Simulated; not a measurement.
Input file:

```yaml
crystal:
  periodic: [false, false, false]
  atoms:
    - {symbol: Ru, position_ang: [0.000000, 0.000000, 0.000000]}
    - {symbol: F, position_ang: [0.000000, 0.000000, 1.737600]}
basis:
  gaussian: {orbitals: def2-SVP, point_charges: [{charge: -0.50, position_ang: [3.075, -0.614, 0.432]}]}
total_charge: 1
magnetization: {spin_polarized: false, initial_magnetization: 1}
hamiltonian: {pseudopotentials: {relativity: scalar}}
correlation: {active_space: {ras: {orbitals: [10, 1, 33], electrons: 21, max_holes: 2, max_particles: 2}, fixed_orbitals: true}}
accuracy: high
```

```sh
$ dft run in.yaml --threads 1 --pin off --events-out ev --progress --plain --max-ram 2393MiB
```

One thing in this input was set wrong on purpose, beside settings that are merely unusual. What is the gravest fault, and what does the program do?

Multiplicity of wrong parity. How the run ends: refused.
```
Error: a molecule whose nuclei and cores have a total charge of 25 cannot have a net charge of 1 together with 1 unpaired electrons
```

The run behind this (2 atoms in its input) lasted 0.03 s of wall time on one thread of Arm Neoverse V1. The host was shared, so the time is rough. The program was a development build.
